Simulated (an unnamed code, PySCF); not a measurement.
Molecule: trifluoromethane, CHF3, charge 0, multiplicity 1. 
Geometry from a B3LYP-D3(BJ)/def2-TZVP (unnamed code) optimisation:
```xyz
5

C      0.0005     0.0013     0.3394
H      0.0023     0.0053     1.4297
F      0.0060     1.2554    -0.1331
F      1.0843    -0.6338    -0.1277
F     -1.0909    -0.6231    -0.1243
```
Charge 0, spin multiplicity 1.

Quantity: vertical triplet-singlet gap (E(triplet) - E(singlet); each state is the SCF solution reached for its spin; the molecule has degenerate orbitals, so one determinant may break the symmetry), in kcal/mol. Cores are frozen in the correlated levels unless marked. UHF or UKS for open shells. No spin-orbit coupling. No relativistic terms. Basis-set limits of correlation are two-point, X^-3; Hartree-Fock from the larger set. The bracket is a focal-point correction in the basis named.

```
level                                                          program  vertical triplet-singlet gap (kcal/mol)
-------------------------------------------------------------  -------  ---------------------------------------
HF/aug-cc-pVDZ                                                 unnamed                                    255.7
HF/aug-cc-pVTZ                                                 unnamed                                    254.9
SVWN5/def2-TZVPD                                               unnamed                                    227.2
PBE/def2-TZVPD                                                 unnamed                                    225.0
r2SCAN/def2-TZVPD                                              unnamed                                    233.0
B3LYP/def2-TZVPD                                               unnamed                                    239.3
PBE0/def2-TZVPD                                                unnamed                                    240.2
M06-2X/def2-TZVPD                                                PySCF                                    253.7
CAM-B3LYP/def2-TZVPD                                           unnamed                                    245.3
wB97M-V/def2-TZVPD                                             unnamed                                    247.4
wB97X-V/def2-TZVPD                                             unnamed                                    248.2
B2PLYP/def2-TZVPD                                              unnamed                                    245.6
MP2/aug-cc-pVDZ                                                unnamed                                    249.9
MP2/aug-cc-pVTZ                                                unnamed                                    252.4
RI-MP2/aug-cc-pVQZ                                             unnamed                                    288.7
RI-MP2/CBS(aug-cc-pVTZ,aug-cc-pVQZ)                            unnamed                                    290.2
SCS-MP2/aug-cc-pVDZ                                            unnamed                                    254.0
SCS-MP2/aug-cc-pVTZ                                            unnamed                                    256.8
CCSD/aug-cc-pVDZ                                               unnamed                                    252.1
CCSD/aug-cc-pVTZ                                               unnamed                                    254.5
RI-MP2/CBS(aug-cc-pVTZ,aug-cc-pVQZ)+[CCSD(T)-MP2]/aug-cc-pVTZ  unnamed                                    287.8
```
